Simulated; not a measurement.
**Nudged elastic band run: CH$_{3}$O, charge -1**

The input (input.yaml):

```yaml
crystal:
  periodic: [false, false, false]
  atoms:
    - { symbol: C, position_ang: [0.033665, -0.027156, -0.008261] }
    - { symbol: O, position_ang: [1.043061, -0.841445, -0.255907] }
    - { symbol: H, position_ang: [-1.019622, -0.473183, -0.097088] }
    - { symbol: H, position_ang: [-0.053565, 0.900798, -0.677248] }
    - { symbol: H, position_ang: [-0.003549, 0.440997, 1.038495] }
total_charge: -1
basis:
  gaussian: { orbitals: def2-TZVP }
hamiltonian:
  xc: b3lyp
  dispersion: d4
neb:
  order_check: false
  images: 7
  f_tol: 0.05
  max_iterations: 60
  final_atoms:
    - { symbol: C, position_ang: [-0.25262174, 0.47218597, 0.13390381] }
    - { symbol: O, position_ang: [0.2629589, -0.92023249, -0.25428265] }
    - { symbol: H, position_ang: [-0.56248987, -1.39137658, -0.35648005] }
    - { symbol: H, position_ang: [0.25160197, 1.14467435, -0.60100554] }
    - { symbol: H, position_ang: [0.30054073, 0.69475976, 1.07785543] }
  initial_path:
    images:
      - { positions_ang: [[0.033665, -0.027156, -0.008261], [1.043061, -0.841445, -0.255907], [-1.019622, -0.473183, -0.097088], [-0.053565, 0.900798, -0.677248], [-0.003549, 0.440997, 1.038495]] }
      - { positions_ang: [[0.00317263, 0.01925979, 0.00506386], [0.92835407, -0.85694561, -0.25670666], [-0.93600626, -0.58701648, -0.13003957], [-0.02288315, 0.94317558, -0.67045108], [0.02735272, 0.48153772, 1.05212445]] }
      - { positions_ang: [[-0.02731974, 0.06567558, 0.01838872], [0.81364713, -0.87244622, -0.25750633], [-0.85239052, -0.70084997, -0.16299114], [0.0077987, 0.98555316, -0.66365415], [0.05825443, 0.52207845, 1.0657539]] }
      - { positions_ang: [[-0.05781211, 0.11209138, 0.03171358], [0.6989402, -0.88794684, -0.25830599], [-0.76877479, -0.81468345, -0.1959427], [0.03848054, 1.02793074, -0.65685723], [0.08915615, 0.56261917, 1.07938335]] }
      - { positions_ang: [[-0.08830447, 0.15850717, 0.04503844], [0.58423326, -0.90344745, -0.25910566], [-0.68515905, -0.92851693, -0.22889427], [0.06916239, 1.07030832, -0.6500603], [0.12005787, 0.60315989, 1.09301279]] }
      - { positions_ang: [[-0.12938379, 0.23692687, 0.06725478], [0.50391467, -0.90764371, -0.2578999], [-0.65449175, -1.04423185, -0.26079072], [0.11477229, 1.08889983, -0.63779661], [0.16517858, 0.62605986, 1.08922345]] }
      - { positions_ang: [[-0.17046311, 0.31534657, 0.08947112], [0.42359608, -0.91183997, -0.25669415], [-0.62382446, -1.15994676, -0.29268716], [0.16038218, 1.10749133, -0.62553292], [0.2102993, 0.64895982, 1.08543411]] }
      - { positions_ang: [[-0.21154242, 0.39376627, 0.11168747], [0.34327749, -0.91603623, -0.2554884], [-0.59315717, -1.27566167, -0.32458361], [0.20599208, 1.12608284, -0.61326923], [0.25542002, 0.67185979, 1.08164477]] }
      - { positions_ang: [[-0.25262174, 0.47218597, 0.13390381], [0.2629589, -0.92023249, -0.25428265], [-0.56248987, -1.39137658, -0.35648005], [0.25160197, 1.14467435, -0.60100554], [0.30054073, 0.69475976, 1.07785543]] }
```

Command:

```bash
$ dft run input.yaml --threads 1 --pin off --max-ram 2048MiB --backend cpu --events-out ev --progress --plain --runs-dir out
```

Output, in part (warnings, iteration lines, the closing report on the highest movable image, with atoms numbered from 0):

```
NEB end point (image 0): max|allowed force component| = 1.579e-2 eV/Å (the criterion of neb.relax_end_points is 1.000e-2)
NEB end point (image 8): max|allowed force component| = 1.838e-2 eV/Å (the criterion of neb.relax_end_points is 1.000e-2)
NEB iter   1: max|band force component| = 5.841e0 eV/Å  barrier→ = 3.3139 eV  barrier← = 1.7671 eV  Δτ_max = 0.0759 Å  (229 SCF iters)
NEB iter   2: max|band force component| = 2.560e0 eV/Å  barrier→ = 2.7346 eV  barrier← = 1.1878 eV  Δτ_max = 0.0626 Å  (209 SCF iters)
NEB iter   3: max|band force component| = 1.569e0 eV/Å  barrier→ = 2.5741 eV  barrier← = 1.0273 eV  Δτ_max = 0.0417 Å  (207 SCF iters)
NEB iter   4: max|band force component| = 5.852e-1 eV/Å  barrier→ = 2.5072 eV  barrier← = 0.9604 eV  Δτ_max = 0.0195 Å  (212 SCF iters)
NEB iter   5: max|band force component| = 8.739e-1 eV/Å  barrier→ = 2.5047 eV  barrier← = 0.9579 eV  CI = image 4  Δτ_max = 0.0494 Å  (212 SCF iters)
NEB iter   6: max|band force component| = 4.181e-1 eV/Å  barrier→ = 2.5658 eV  barrier← = 1.0191 eV  CI = image 4  Δτ_max = 0.0152 Å  (211 SCF iters)
NEB iter   7: max|band force component| = 2.458e-1 eV/Å  barrier→ = 2.5668 eV  barrier← = 1.0200 eV  CI = image 4  Δτ_max = 0.0058 Å  (218 SCF iters)
NEB iter   8: max|band force component| = 4.376e-2 eV/Å  barrier→ = 2.5667 eV  barrier← = 1.0200 eV  CI = image 4  Δτ_max = 0.0000 Å  (536 SCF iters)
Total energy: -3130.90908703 eV, -115.0587867420 hartree
Atom 0 at    -0.176936     0.257642     0.074199 Å, force     0.010932     0.004046     0.000768 eV/Å
Atom 1 at     0.598479    -1.045105    -0.297536 Å, force    -0.004588     0.008557     0.002427 eV/Å
Atom 2 at    -0.579106    -0.868913    -0.215968 Å, force    -0.002472    -0.004772    -0.001207 eV/Å
Atom 3 at     0.053505     1.060480    -0.647102 Å, force    -0.001869    -0.004529     0.001295 eV/Å
Atom 4 at     0.104048     0.595908     1.086399 Å, force    -0.002003    -0.003302    -0.003282 eV/Å
Dipole moment:     0.018765     0.114391     0.030111 e Å
```

The forces met the threshold. A vibrational analysis at the climbing image gives one clearly imaginary mode, 1637i cm⁻¹: a first-order saddle point. The orbitals stay closed-shell, which can raise the energy where a bond breaks towards radicals; this wasn't checked here. Limits of this set-up: an anion without diffuse functions, the dipole of an ion depends on the origin.

Final band (atoms are numbered from 1 in the order of the input):

```tsv
image	path coordinate (Å)	energy (eV)	C1–H3 (Å)	O2–H3 (Å)
0	0.00	0.00	1.15	2.10
1	0.23	0.27	1.11	1.89
2	0.46	1.12	1.09	1.67
3	0.69	2.12	1.12	1.44
4	0.92	2.57	1.23	1.19
5	1.11	2.33	1.40	1.03
6	1.30	1.95	1.59	0.97
7	1.49	1.66	1.77	0.95
8	1.68	1.55	1.95	0.96
```

Time of the run: 68 s on 1 thread of Arm Neoverse V1, on a shared host, peak memory 0.11 GiB.
